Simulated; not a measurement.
Input file:

```yaml
crystal:
  periodic: [false, false, false]
  atoms:
    - {symbol: P, position_ang: [0.000410, 0.075491, 1.482258]}
    - {symbol: P, position_ang: [-0.001097, -0.100946, -1.530751]}
    - {symbol: H, position_ang: [0.001413, 0.336220, 2.890757]}
    - {symbol: H, position_ang: [-0.002702, -1.330867, 1.673933]}
    - {symbol: H, position_ang: [1.033146, 0.875712, -1.536829]}
    - {symbol: H, position_ang: [-1.010723, 0.901145, -1.537658]}
basis:
  gaussian: {orbitals: def2-SVPD}
magnetization: {spin_polarized: false, initial_magnetization: 2}
correlation: {method: sc_nevpt2, electrons: outside_noble_gas}
scf: {lower_state_search: off}
```

```sh
$ dft run in.yaml --threads 1 --pin off --events-out ev --progress --plain --max-ram 2393MiB
```

(1) How does this run end?

Answers

(1) Refused. The input was made wrong on purpose (method needs an active space), so the run isn't a sound calculation of what was asked.
```
Error: this correlation method needs an active space: name one as the reference
```

Run time: the CCSD(T)/def2-SVPD run behind this (6 atoms in its input) lasted 0.07 s of wall time on one thread of Intel Xeon at 2.5 GHz. The host was shared with other jobs. The program was a development build.
